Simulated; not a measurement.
I need a polarisability from point charges of BFH₃P, SMILES FBP. Use the program's Python interface. Use (for the species named): B3LYP, def2-SVPD basis, multiplicity 1, D4 dispersion.

| atom | x (Å) | y (Å) | z (Å) |
| --- | --- | --- | --- |
| F | 1.9333 | -0.7225 | -0.5949 |
| B | 0.8261 | -0.0491 | 0.0424 |
| P | -0.9772 | -0.3830 | -0.5539 |
| H | 1.0253 | 0.7060 | 0.9286 |
| H | -1.3200 | 1.0274 | -0.6141 |
| H | -1.4875 | -0.5788 | 0.7920 |

`bfh3p_field.py`:
```python
# -*- coding: utf-8 -*-
import warnings

import dft as az
from ase import Atoms
import numpy as np

BASIS_SET = "def2-SVPD"
FUNCTIONAL = "b3lyp"
DISPERSION = "d4"


def main():
    warnings.simplefilter("ignore", az.DeckWarning)

    atoms = Atoms(["F", "B", "P", "H", "H", "H"], positions=[
        (1.9333, -0.7225, -0.5949),
        (0.8261, -0.0491, 0.0424),
        (-0.9772, -0.383, -0.5539),
        (1.0253, 0.706, 0.9286),
        (-1.32, 1.0274, -0.6141),
        (-1.4875, -0.5788, 0.792),
    ])
    system = az.Crystal.molecule_from_ase(atoms)

    calc = (
        system.calculation()
        .basis(gaussian=BASIS_SET)
        .functional(FUNCTIONAL, dispersion=DISPERSION)
        .forces()
    )
    centre = np.mean([site.position_ang for site in system.cartesian_sites], axis=0)
    field = 2 * 14.399645 * 2.0 / 25.0 ** 2


    def dipole(axis, sign):
        arm = 25.0 * np.eye(3)[axis]
        pair = [{"charge": sign * 2.0, "position_ang": (centre - arm).tolist()}, {"charge": -sign * 2.0, "position_ang": (centre + arm).tolist()}]
        deck = calc.input().set(az.key.basis.gaussian.point_charges, pair)
        return np.array(az.Session.from_dict(deck).plan().execute().report["charge_distribution"]["dipole_moment_e_ang"])


    print(f"field {field:.4f} V/A")
    alpha = np.array([(dipole(axis, 1) - dipole(axis, -1)) / (2 * field) * 14.399645 for axis in range(3)])
    print("polarisability tensor (A^3)")
    print(np.array2string(alpha, precision=3, suppress_small=True))
    print(f"mean {np.trace(alpha) / 3:.3f} A^3 = {np.trace(alpha) / 3 / 0.14818471:.2f} bohr^3")


if __name__ == "__main__":
    main()
```

```console
$ python bfh3p_field.py
field 0.0922 V/A
polarisability tensor (A^3)
[[ 7.479 -0.055  0.145]
 [-0.055  5.904  0.282]
 [ 0.148  0.283  5.997]]
mean 6.460 A^3 = 43.59 bohr^3
```

What to keep in mind:
- The geometry is a force-field or estimated start, not a minimum of this method, and the basis set is short of its limit. The field of two point charges is only nearly even.
- b3lyp holds the VWN-RPA fit, as in Gaussian; the form of ORCA and Turbomole is b3lyp5.
- Finished in 12 s on 1 thread of Arm Neoverse V2, with other jobs on the host, peak memory 0.23 GiB.
